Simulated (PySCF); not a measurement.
Isomers of C5H9Cl.

All values: CAM-B3LYP/def2-SVPD (PySCF) at GFN2-xTB geometries, gas phase, one conformer each. Core orbitals are frozen in the response; Δα² is half the sum of the squared differences of the principal polarisabilities.

Question: Rank by HOMO–LUMO gap, lowest first.
A. `[CH3:1][CH2:2]/[CH:3]=[CH:4]\[CH2:5][Cl:6]` with C1–C2–C3–C4 144°, C3–C4–C5–Cl6 80°
B. `[CH3:1][CH2:2]/[CH:3]=[CH:4]/[CH2:5][Cl:6]` with C1–C2–C3–C4 -121°, C3–C4–C5–Cl6 -112°
C. `[CH2:1]=[CH:2][C@@H:3]([CH3:4])[CH2:5][Cl:6]` with C1–C2–C3–C4 120°, C2–C3–C5–Cl6 174°

Answer: A (9.29 eV), B (9.57 eV), C (10.03 eV).

All values together:

| SMILES | μ (D) | HOMO (eV) | LUMO (eV) | α (Å³) | Δα (Å³) |
| --- | --- | --- | --- | --- | --- |
| CC/C=C/CCl | 2.42 | -8.81 | 0.75 | 11.60 | 5.32 |
| C/C=C(/Cl)CC | 2.10 | -8.20 | 1.14 | 11.24 | 4.25 |
| CC/C=C(\C)Cl | 2.17 | -8.26 | 1.10 | 11.40 | 5.14 |
| C=C[C@@H](C)CCl | 1.93 | -9.11 | 0.92 | 11.25 | 4.26 |
| CC/C=C\CCl | 2.06 | -8.74 | 0.55 | 11.34 | 4.41 |

Conformers: `[CH3:1][CH2:2]/[CH:3]=[CH:4]/[CH2:5][Cl:6]` with C1–C2–C3–C4 -121°, C3–C4–C5–Cl6 -112°; `[CH3:1]/[CH:2]=[C:3](/[Cl:4])[CH2:5][CH3:6]` with C2–C3–C5–C6 -96°; `[CH3:1][CH2:2]/[CH:3]=[C:4](\[CH3:5])[Cl:6]` with C1–C2–C3–C4 108°; `[CH2:1]=[CH:2][C@@H:3]([CH3:4])[CH2:5][Cl:6]` with C1–C2–C3–C4 120°, C2–C3–C5–Cl6 174°; `[CH3:1][CH2:2]/[CH:3]=[CH:4]\[CH2:5][Cl:6]` with C1–C2–C3–C4 144°, C3–C4–C5–Cl6 80°.

Time and hardware: 5 timed runs behind this (TDDFT CAM-B3LYP/def2-SVPD; inputs of 15 atoms) took 40 to 44 s of wall time each (median 44 s), on one thread of Arm Neoverse V1 (where recorded). Some hosts were shared, so the times are rough.
